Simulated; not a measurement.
Spinel ZnGa2O4

Calculation: r²SCAN+rVV10 (plane waves, PAW).

Numerical settings: plane-wave cutoff 500 eV, 8×8×8 k mesh, Fermi–Dirac smearing 0.05 eV, scalar-relativistic PAW data made under PBE.

Cell (relaxed at this level):

```xyz
14
Lattice="0.0000 4.1534 4.1534 4.1534 0.0000 4.1534 4.1534 4.1534 0.0000" Properties=species:S:1:pos:R:3 pbc="T T T"
Zn     4.1534     4.1534     4.1534
Zn     6.2300     6.2300     6.2300
Ga     3.1150     3.1150     1.0383
Ga     3.1150     1.0383     3.1150
Ga     1.0383     1.0383     1.0383
Ga     1.0383     3.1150     3.1150
O      5.0963     7.3637     5.0963
O      3.0197     3.0197     3.0197
O      7.3637     5.0963     5.0963
O      5.2870     5.2870     3.0197
O      5.0963     5.0963     7.3637
O      3.0197     5.2870     5.2870
O      7.3637     7.3637     7.3637
O      5.2870     3.0197     5.2870
```

```
Quantity                        Value
--------  ---------------------------
band gap  3.24 eV (on the SCF k mesh)
```

Spin–orbit coupling is not included.

The computed numbers hold no vibrational or temperature effects.

The program is a first-principles code.
